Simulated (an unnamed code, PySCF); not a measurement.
Wanted: the gas-phase enthalpy of formation of O=c1cc1 at 298 K. Reaction (SMILES): O=c1cc1 + 4 C (CH4) → C=C (C2H4) [ethene] + C=O (CH2O) [formaldehyde] + 2 CC (C2H6); bond separation energy.

Each molecule is optimised on its own at B3LYP-D3(BJ)/def2-TZVP (unnamed code). Correlated levels leave the core frozen unless marked. UHF or UKS for open shells. No spin-orbit coupling. Non-relativistic. CBS(X,Y): correlation extrapolated as X^-3; Hartree-Fock from the larger set. [CCSD(T)-MP2]/basis is that difference in the basis named. Thermal terms are rigid-rotor harmonic-oscillator values from B3LYP-D3(BJ) frequencies (PySCF) at 298.15 K and 1 atm. 1 Eh = 627.5095 kcal/mol. PBE is always shown; the other two functionals were drawn at random. The atomisation route leaves out scalar relativity and anharmonic zero-point terms, the atoms' spin-orbit terms, and in the frozen-core level the core correlation. Atomic data: G2/97 table in ASE.

Tabulated enthalpies of formation of the partners: C (CH4) -17.8 kcal/mol, ATcT 1.112; C=C (C2H4) 12.6 kcal/mol, ATcT 1.112; C=O (CH2O) -26.1 kcal/mol, ATcT 1.112; CC (C2H6) -20.0 kcal/mol, ATcT 1.112.

```
level                                                       computed ΔH of the reaction (kcal/mol)  ΔHf by atomisation and measured atoms (kcal/mol)
----------------------------------------------------------  --------------------------------------  ------------------------------------------------
PBE/def2-TZVPD (unnamed code)                                                                      -13.8                                               2.6
r2SCAN-D4/def2-TZVPD (unnamed code + dftd4)                                                        -14.1                                              30.0
PBE0-D4/def2-TZVPD (unnamed code + dftd4)                                                          -17.2                                              25.0
RI-MP2/CBS(cc-pVTZ,cc-pVQZ)+[CCSD(T)-MP2]/cc-pVTZ (unnamed code)                                   -21.5                                              40.4
```

### Question
Derive ΔHf from the reaction at each level, and compare how far the levels part by the two routes.

### Answer

The partners sum to 17.7 kcal/mol (products minus other reactants), so ΔHf = (17.7 - ΔH):
- PBE/def2-TZVPD: 31.5
- r2SCAN-D4/def2-TZVPD: 31.8
- PBE0-D4/def2-TZVPD: 34.9
- RI-MP2/CBS(cc-pVTZ,cc-pVQZ)+[CCSD(T)-MP2]/cc-pVTZ: 39.2
All levels span 7.7 kcal/mol by the reaction and 37.8 by atomisation; without PBE they span 7.4 and 15.4. The target has no sound value in the tables used.
